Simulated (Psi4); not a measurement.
Psi4 was given this input:
```
memory 2 GB

molecule {
0 3
  C     0.01173100   -0.72708757   -0.79850692
  S     0.00262325   -0.01384904    0.85337863
  C    -0.01656607    0.75261357   -0.77440663
  H    -0.88881533   -1.25980956   -1.07214441
  H     0.93050588   -1.22493589   -1.07717098
  H     0.88233454    1.29402388   -1.03614401
  H    -0.93698668    1.25915021   -1.03111744
}

set basis 3-21g
set reference uks

energy('r2scan')
print_variables()
```

What does this run give for the <S^2>, nuclear repulsion energy?


```
Item                           Result
------------------------  -----------
<S^2>                           2.004
nuclear repulsion energy  101.9244 Eh
```

The molecule is thiirane, whose ground state is a singlet; the input sets a triplet. <S^2> belongs to the triplet state on which the SCF converged, which isn't shown to be the lowest triplet. The nuclear repulsion energy depends only on the geometry.
